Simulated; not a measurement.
Worked example: correlation energy of HGa–N–P, triplet

Geometry: a point of a stretch scan, not a stationary point.

```xyz
4

Ga    0.0000   -0.3870    1.1214
N     0.0000   -0.1836   -0.8250
P     0.0000   -0.3191   -2.3488
H     0.0000    0.8897    2.0524
```

Basis cc-pVDZ. Correlated methods freeze the noble-gas cores and the filled d shells of p-block atoms, which leaves 14 electrons in 44 orbitals. Prefix R: restricted or restricted open-shell reference. No spin–orbit coupling is included, and no scalar relativity.

Full CI isn't at hand for all of this; RCCSDT(Q) serves as the reference, and is uncertain by about the last step of the cluster series.

Runs differ by some tens of microhartree through their thresholds and, for an open shell, their frozen cores, so steps under 0.03 kcal/mol mean nothing.

```csv
level,total energy (hartree)
RHF,-2318.922476
RMP2,-2319.242642
RCCSD,-2319.263652
RCCSD(T),-2319.279720
RCCSDT,-2319.280848
RCCSDT(Q),-2319.282855
```

Q: What is the correlation energy at RCCSDT(Q), and what share of it do RMP2 and RCCSD recover?

A: E(corr) = -2319.282855 − (-2318.922476) = -0.360379 hartree = -9.806 eV. RMP2: -0.320166 / -0.360379 = 88.84 %. RCCSD: -0.341176 / -0.360379 = 94.67 %.

Q: By how many kcal/mol does RCCSD(T) miss RCCSDT(Q) (1 hartree = 627.509 kcal/mol), and which steps make up the rest?

A: -2319.279720 − (-2319.282855) = 0.003135 hartree = 1.97 kcal/mol. Steps: RCCSDT − RCCSD(T) = -0.71, RCCSDT(Q) − RCCSDT = -1.26 kcal/mol. Differences between like states or geometries often cancel part of this.

Run times: 17 timed runs behind this (inputs of 4 atoms) took 3.6 s to 3.1 min of wall time each (median 7 s), on one thread of Arm Neoverse V2. Of these: CCSD(T)/cc-pVDZ (2 runs), 23 to 38 s each; CCSDT(Q)/cc-pVDZ (2 runs), 2.6 to 3.1 min each. Launch command: `dft run in.yaml --threads 1 --pin off --events-out ev --progress --plain --max-ram 2393MiB`. This isn't a like-for-like benchmark. The hosts were shared with other jobs. The program was a development build.
